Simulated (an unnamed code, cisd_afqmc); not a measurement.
Barrier from HS (SMILES [SH], doublet) + H2 (molecular hydrogen, SMILES [H][H]) to the saddle point below; geometries are wB97X-D3(BJ)/def2-SVP stationary points, and the saddle point found need not be the lowest.
```
S
H 1 1.3469
H 1 1.4147 2 91.61
H 3 1.2267 1 173.75 2 0.00
```
Charge 0, spin multiplicity 2.

Total energies in hartree (unnamed code, AFQMC by cisd_afqmc). UHF or UKS for unpaired electrons; spin-orbit terms are left out. Cores are frozen in correlated methods. No relativity. AFQMC/CISD: phaseless, guided by CISD from CCSD amplitudes; bars are statistical, one sigma. Outlying blocks are dropped, and bars are widened where a walk drifts. Over all cases where full CI ran beside it in this data, AFQMC minus full CI had a median of +0.1 mEh and passed +0.4 mEh in a tenth of the cases. Where a partner has so few electrons that a lower coupled-cluster level is exact, that level stands in.

```csv
species,HF/cc-pV(T+d)Z,CCSD(T)/cc-pV(T+d)Z,HF/cc-pV(Q+d)Z,CCSD(T)/cc-pV(Q+d)Z,AFQMC/CISD/cc-pV(T+d)Z
"1: HS (SMILES [SH], doublet)",-398.10602,-398.28899,-398.10978,-398.30556,-398.28969 ± 0.00007
"2: H2 (molecular hydrogen, SMILES [H][H])",-1.13255,-1.17215,-1.13303,-1.17359,-1.17215
"3: H3S (complex or saddle point, doublet)",-399.19767,-399.43111,-399.20185,-399.45084,-399.43211 ± 0.00007
```

Question: Work out the barrier height (electronic, no zero-point energy) in kJ/mol: take Hartree-Fock from cc-pV(Q+d)Z, extrapolate the CCSD(T) correlation energy as X^-3 (X = 3, 4), and add AFQMC/CISD - CCSD(T) in cc-pV(T+d)Z. 1 hartree = 2625.5 kJ/mol.

Answer: 
Species 1: correlation (64·(-0.19578) - 27·(-0.18297))/37 = -0.20513; step -0.00070; E1 = -398.10978 + (-0.20513) + (-0.00070) = -398.31561
Species 2: correlation (64·(-0.04056) - 27·(-0.03960))/37 = -0.04126; step +0.00000; E2 = -1.13303 + (-0.04126) + (+0.00000) = -1.17429
Species 3: correlation (64·(-0.24899) - 27·(-0.23344))/37 = -0.26034; step -0.00100; E3 = -399.20185 + (-0.26034) + (-0.00100) = -399.46319
-1·E1 -1·E2 +1·E3 = 0.02671 hartree = 70.1 ± 0.3 kJ/mol. The bar is the root of the summed squares.
